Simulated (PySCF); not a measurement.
Give a PBE0-D3(BJ)/def2-TZVP geometry of 2,2-dimethylthiirane (`CC1(C)CS1`).

```
atom  x, y, z in Å
C1     1.4740    0.0123   -0.1150
C2    -0.0297    0.0424   -0.1764
C3    -0.6596    1.3359    0.2662
C4    -0.7591   -1.2137    0.1034
S5    -0.7804   -0.7464   -1.6403
H6     1.8102    0.2024    0.9099
H7     1.8615   -0.9542   -0.4381
H8     1.9037    0.7844   -0.7568
H9    -1.7470    1.2843    0.2069
H10   -0.3225    2.1653   -0.3594
H11   -0.3728    1.5570    1.2998
H12   -0.1788   -2.1001    0.3386
H13   -1.7147   -1.1459    0.6131
```

Orientation and origin are arbitrary. Atoms count from 1 in this order. The 3 C–C bonds span 1.479 Å (C2–C4, drawn single) to 1.505 Å (C2–C3, drawn single), a spread of 0.026 Å. The 3-membered ring C2–C4–S5 has internal angles of 48.1° to 66.6°. Of the pairs four or more bonds apart, H9···H13 is among the closest relative to their van der Waals radii: 2.46 Å, 103 % of the sum of Bondi's values.

Bonds between heavy atoms (Å): C1–C2 1.505, C2–C3 1.505, C2–C4 1.479, C4–S5 1.805, C2–S5 1.824.

Computed, not measured: PySCF, PBE0-D3(BJ)/def2-TZVP geometry optimisation, gas phase.

Point group: Cs (tolerance 0.08 Å). Not checked by PBE0-D3(BJ)/def2-TZVP frequencies.

Hardware: an Arm Neoverse V1 with one thread (shared host). Cost: 44 s wall, 0.86 GiB resident at most. This is the geometry optimisation.
